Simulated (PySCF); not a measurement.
Order these species by their calculated properties.

All species are isolated and taken at one optimised geometry, non-relativistic unless stated; the electronic structure was computed with PySCF and density fitting.

The conformers computed, where there is a choice (atom-mapped SMILES and torsion angles):
- `[O:1]=[C:2]([Cl:3])[c:4]1[cH:5][cH:6][c:7]([F:8])[cH:9][cH:10]1`: O1–C2–C4–C5 180°
- `[CH3:1][NH:2][P:3]([CH3:4])[C:5]([CH3:6])=[O:7]`: C1–N2–P3–C4 -153°, N2–P3–C5–C6 179°
- `[CH2:1]=[N:2][Si@H:3]([C:4]#[N:5])[N:6]([CH3:7])[SiH3:8]`: C1–N2–Si3–C4 -120°, N2–Si3–N6–C7 160°
- `[N:1]#[C:2][Si:3]([NH2:4])([NH2:5])[SiH:6]1[CH2:7][CH2:8]1`: C2–Si3–Si6–C7 -141°, H–N4–Si3–C2 78°, H–N4–Si3–C2 -64°, H–N5–Si3–C2 173°, H–N5–Si3–C2 -48°
- `[CH:1]#[C:2][C@H:3]([SiH2:4][SiH3:5])[C:6](=[O:7])[OH:8]`: C2–C3–Si4–Si5 -65°, C2–C3–C6–O7 60°, H–O8–C6–C3 -178°
- `[N:1]#[C:2][C@@H:3]1[CH2:4][Si@@H:5]1[SiH:6]([NH2:7])[NH2:8]`: C4–Si5–Si6–N7 107°, H–N7–Si6–Si5 -61°, H–N7–Si6–Si5 163°, H–N8–Si6–Si5 169°, H–N8–Si6–Si5 -52°
- `[O:1]=[C:2]([Cl:3])[c:4]1[cH:5][cH:6][cH:7][c:8]([F:9])[cH:10]1`: O1–C2–C4–C5 0°
- `[CH3:1][PH:2][CH2:3][SiH3:4]`: C1–P2–C3–Si4 -165°
- `[F:1][CH:2]([CH:3]([Cl:4])[Cl:5])[CH:6]([Cl:7])[Cl:8]`: F1–C2–C3–Cl4 -176°, F1–C2–C6–Cl7 -60°
- `[CH2:1]=[N:2][Si@@:3]([CH3:4])([NH2:5])[SiH2:6][C:7]#[N:8]`: C1–N2–Si3–C4 117°, N2–Si3–Si6–C7 34°, H–N5–Si3–N2 59°, H–N5–Si3–N2 -75°

The conformers of `N#C[C@@H]1C[Si@H](N)N[SiH2]1` aren't listed.

Question: Rank by static isotropic polarisability, lowest first (PBE0/def2-SVPD at GFN2-xTB geometries).
A. `c1cc(F)ccc1C(=O)Cl`
B. `CNP(C)C(C)=O`
C. `C=N[Si@H](C#N)N(C)[SiH3]`
D. `C#CC#C`
E. `N#C[Si](N)(N)[SiH]1CC1`
F. `C#C[C@H]([SiH2][SiH3])C(=O)O`
G. `N#C[C@@H]1C[Si@H](N)N[SiH2]1`

Answer: D (47.0 au), B (87.5 au), A (98.6 au), G (100.2 au), C (103.7 au), F (107.9 au), E (109.7 au).

Question: Rank by dipole moment, highest first (PBE0/def2-SVPD at GFN2-xTB geometries).
A. `c1cc(ccc1F)C(Cl)=O`
B. `C#CC#C`
C. `[SiH3]N([Si@H](N=C)C#N)C`
D. `N#C[C@@H]1C[Si@@H]1[SiH](N)N`
E. `N#C[Si](N)(N)[SiH]1CC1`
F. `O=C(Cl)c1cccc(F)c1`
G. `CPC[SiH3]`

Answer: C (4.34 D), E (4.08 D), D (3.61 D), F (3.09 D), A (2.52 D), G (1.50 D), B (0.00 D).

Give the two extremes of that set in atomic units.

`C#CC#C`: 0.00 au; `C=N[Si@H](C#N)N(C)[SiH3]`: 1.71 au.

Question: Rank by electronic spatial extent ⟨r²⟩ about the centre of nuclear charge, lowest first (PBE0/def2-SVPD at GFN2-xTB geometries).
A. `P(C)(NC)C(=O)C`
B. `C#C[C@H]([SiH2][SiH3])C(=O)O`
C. `N#C[C@@H]1C[Si@@H]1[SiH](N)N`
D. `CPC[SiH3]`
E. `O=C(Cl)c1cccc(F)c1`
F. `C=N[Si@H](C#N)N(C)[SiH3]`

Answer: D (748 bohr²), A (1039 bohr²), B (1400 bohr²), C (1476 bohr²), F (1524 bohr²), E (1779 bohr²).

Give the two extremes of that set in Å².

`CPC[SiH3]`: 210 Å²; `O=C(Cl)c1cccc(F)c1`: 498 Å².

Question: Rank by lowest triplet excitation (Tamm–Dancoff), lowest first (TDA PBE0/def2-SVPD at GFN2-xTB geometries).
A. `CPC[SiH3]`
B. `FC(C(Cl)Cl)C(Cl)Cl`
C. `C=N[Si@H](C#N)N(C)[SiH3]`
D. `N[Si@@H]1N[SiH2][C@@H](C1)C#N`
E. `N#C[Si](N)(N)[SiH]1CC1`
F. `O=C(Cl)c1ccc(F)cc1`

Answer: C (3.36 eV), F (3.59 eV), E (4.23 eV), A (5.13 eV), D (5.95 eV), B (6.20 eV).

By how much do the two ends of that ranking differ?

By 2.84 eV, between `FC(C(Cl)Cl)C(Cl)Cl` and `C=N[Si@H](C#N)N(C)[SiH3]`.

Question: Rank by smallest rotational constant, lowest first (GFN2-xTB).
A. `c1c(ccc(C(Cl)=O)c1)F`
B. `C1C[SiH]1[Si](N)(C#N)N`
C. `CPC[SiH3]`
D. `CNP(C)C(C)=O`

Answer: A (0.515 GHz), B (0.796 GHz), D (1.277 GHz), C (1.701 GHz).

Question: Rank by HOMO–LUMO gap, lowest first (PBE0/def2-SVPD at GFN2-xTB geometries).
A. `CPC[SiH3]`
B. `N#C[Si](N)(N)[SiH]1CC1`
C. `C#C[C@H]([SiH2][SiH3])C(=O)O`
D. `c1(F)cc(ccc1)C(Cl)=O`
E. `C=N[Si@@](C)(N)[SiH2]C#N`

Answer: D (5.44 eV), E (5.94 eV), B (6.17 eV), C (6.98 eV), A (7.09 eV).

Give the two extremes of that set in kcal/mol.

`O=C(Cl)c1cccc(F)c1`: 125 kcal/mol; `CPC[SiH3]`: 163 kcal/mol.

Cost: 12 timed runs behind this (TDDFT PBE0/def2-SVPD; inputs of 6 to 17 atoms) took 4.2 s to 2.4 min of wall time each (median 95 s), on one thread of various Arm Neoverse and Intel Xeon processors (where recorded). Some hosts were shared with other jobs, which can slow a run.
